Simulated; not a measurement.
Program: an electronic-structure code.

input.yaml

```yaml
crystal:
  periodic: [false, false, false]
  atoms:
    - { symbol: B, position_ang: [0.230588, 0.1245, 0.026704] }
    - { symbol: O, position_ang: [0.503491, -0.341429, 1.272947] }
    - { symbol: H, position_ang: [-0.278241, -0.737679, 1.680681] }
    - { symbol: H, position_ang: [1.16361, 0.630484, -0.534847] }
    - { symbol: C, position_ang: [-1.184155, 0.018569, -0.650063] }
    - { symbol: H, position_ang: [-1.954607, -0.472195, -0.042496] }
    - { symbol: H, position_ang: [-1.549764, 1.019311, -0.915078] }
    - { symbol: H, position_ang: [-1.108021, -0.522961, -1.601947] }
basis:
  gaussian: { orbitals: "6-31G*" }
hamiltonian:
  xc: r2scanh
neb:
  order_check: false
  images: 9
  f_tol: 0.05
  max_iterations: 8
  spring: 0.5
  final_atoms:
    - { symbol: B, position_ang: [0.230588, 0.1245, 0.026704] }
    - { symbol: O, position_ang: [0.503491, -0.341429, 1.272947] }
    - { symbol: H, position_ang: [-0.278241, -0.737679, 1.680681] }
    - { symbol: H, position_ang: [1.16361, 0.630484, -0.534847] }
    - { symbol: C, position_ang: [-1.184155, 0.018569, -0.650063] }
    - { symbol: H, position_ang: [-1.954607, -0.472195, -0.042496] }
    - { symbol: H, position_ang: [-1.549764, 1.019311, -0.915078] }
    - { symbol: H, position_ang: [-1.108021, -0.522961, -1.601947] }
  initial_path: idpp
```

Launched with:

```bash
$ dft run input.yaml --threads 1 --pin off --max-ram 2048MiB --backend cpu --events-out ev --progress --plain --runs-dir out
```

Question: What happens when this is run?

Answer: The input was rejected before any iteration.

```
Error: invalid value for `neb.final_atoms`: is identical to crystal.atoms — the two endpoints must differ for a path to exist
```

Timing: the r2SCANh/6-31G* path search behind this (8 atoms in its input) lasted 0.02 s of wall time on one thread of Arm Neoverse V2. The host was shared, so the time is rough. The program was a development build.
